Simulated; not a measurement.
Input file for the program: R-CCSD(T)/aug-cc-pV(D+d)Z on CHN (SMILES C#N). Files ending in .json are basis or fitting sets from the Basis Set Exchange.

Input:
```yaml
crystal:
  periodic: [false, false, false]
  atoms:
    - {symbol: C, position_ang: [-0.45315343, -0.44648142, 3.89856345]}
    - {symbol: N, position_ang: [-0.15173478, 0.15290890, 4.82797251]}
    - {symbol: H, position_ang: [-0.73008385, -0.99788362, 3.02760775]}
basis:
  gaussian:
    orbitals: aug-cc-pV_D+d_Z.json
magnetization: {spin_polarized: false}
correlation: {method: ccsd_t, electrons: outside_noble_gas}
scf: {lower_state_search: off}
```

Q: Predict the final total energy.

A: -93.2027 hartree (reference determinant -92.8880, T1 diagnostic 0.014).
